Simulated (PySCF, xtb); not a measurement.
Bonds broken one at a time in the series NC-X. Isolated molecules, 0 K electronic values unless said otherwise. Strings in code marks are SMILES.

Quantity: homolytic bond dissociation enthalpy at 298 K (no spin–orbit term), in kJ/mol. Enthalpy corrections at 298 K come from GFN2-xTB frequencies (xtb).

Level 1: B3LYP/3-21G // PBE-D3(BJ)/def2-TZVP (PySCF)
Level 2: BP86/6-31G* // PBE-D3(BJ)/def2-TZVP (PySCF)
Level 3: M06-2X/6-31G* // PBE-D3(BJ)/def2-TZVP (PySCF)
Level 4: PBE/6-31G* // PBE-D3(BJ)/def2-TZVP (PySCF)

| species | level 1 | level 2 | level 3 | level 4 |
|---|---|---|---|---|
| C–C bond of `CC(C)C#N`, giving `C[CH]C` and `[C]#N` | 513.3 | 484.6 | 526.3 | 494.0 |
| C–C bond of `CCC#N`, giving `[CH2]C#N` and `[CH3]` | 336.3 | 336.8 | 367.9 | ___ |
| C–C bond of `CC#N`, giving `[CH3]` and `[C]#N` | 534.4 | 517.1 | ___ | 526.5 |
| C–C bond of `C=CC#N`, giving `[CH]=C` and `[C]#N` | 568.4 | ___ | 577.8 | ___ |
| S–C bond of `CSC#N`, giving `C[S]` and `[C]#N` | 381.5 | ___ | 436.3 | 425.6 |

Q: Some entries are withheld; supply them.

A: 
- C–C bond of `CCC#N`, giving `[CH2]C#N` and `[CH3]`, level 4: 347.3
- C–C bond of `CC#N`, giving `[CH3]` and `[C]#N`, level 3: 545.8
- C–C bond of `C=CC#N`, giving `[CH]=C` and `[C]#N`, level 2: 553.2
- C–C bond of `C=CC#N`, giving `[CH]=C` and `[C]#N`, level 4: 561.9
- S–C bond of `CSC#N`, giving `C[S]` and `[C]#N`, level 2: 417.0
